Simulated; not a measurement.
`Fc1ccccc1F`. Total charge 0; spin multiplicity 1. Geometry: relaxed with PBE0-D4/def2-TZVP.

```xyz
12

F     2.615   -0.412    0.380
C     1.308   -0.225    0.202
C     0.397   -1.122    0.721
C    -0.959   -0.907    0.523
C    -1.393    0.200   -0.190
C    -0.473    1.099   -0.710
C     0.874    0.882   -0.511
F     1.775    1.732   -1.001
H     0.766   -1.978    1.274
H    -1.676   -1.610    0.929
H    -2.451    0.368   -0.345
H    -0.783    1.973   -1.272
```

What is the dipole moment at ωB97M-V/def2-TZVPP? (An estimate is asked.)

Computed: 2.41 D, with components (-2.29, -0.69, 0.32) D in this frame, pointing from negative to positive charge.

And with PBE, r2SCAN, B3LYP? (Best estimate.)

Computed: PBE 2.12 D, r2SCAN 2.25 D, B3LYP 2.42 D.

Give the Mulliken charges with ωB97M-V, PBE, B3LYP in def2-TZVPP. (Estimate.)

The calculation gave: 
```json
{"atom": "F1", "ωB97M-V": "-0.18", "PBE": "-0.15", "B3LYP": "-0.19"}
{"atom": "C2", "ωB97M-V": "0.18", "PBE": "0.17", "B3LYP": "0.21"}
{"atom": "C3", "ωB97M-V": "-0.12", "PBE": "-0.14", "B3LYP": "-0.15"}
{"atom": "C4", "ωB97M-V": "-0.11", "PBE": "-0.12", "B3LYP": "-0.13"}
{"atom": "C5", "ωB97M-V": "-0.11", "PBE": "-0.12", "B3LYP": "-0.13"}
{"atom": "C6", "ωB97M-V": "-0.12", "PBE": "-0.14", "B3LYP": "-0.15"}
{"atom": "C7", "ωB97M-V": "0.18", "PBE": "0.17", "B3LYP": "0.21"}
{"atom": "F8", "ωB97M-V": "-0.18", "PBE": "-0.15", "B3LYP": "-0.19"}
{"atom": "H9", "ωB97M-V": "0.12", "PBE": "0.11", "B3LYP": "0.13"}
{"atom": "H10", "ωB97M-V": "0.12", "PBE": "0.12", "B3LYP": "0.13"}
{"atom": "H11", "ωB97M-V": "0.12", "PBE": "0.12", "B3LYP": "0.13"}
{"atom": "H12", "ωB97M-V": "0.12", "PBE": "0.11", "B3LYP": "0.13"}
```

B3LYP here is the variant with VWN-RPA as its local correlation; programs differ in this.

Wall-clock times of runs on this molecule (12 atoms): PBE0-D4/def2-TZVPP single point, 5.5 s; B97M-V/def2-TZVPP single point, 7.5 s; wB97M-V/def2-TZVPP single point, 8.5 s; PBE0-D4/def2-TZVP relaxation, 20 s; PBE0-D4/def2-TZVP vibrational analysis, 99 s. They ran on one NVIDIA H100 GPU, with 2 threads of AMD EPYC 7R13. The hosts and some GPUs were shared, and the program was a development build.
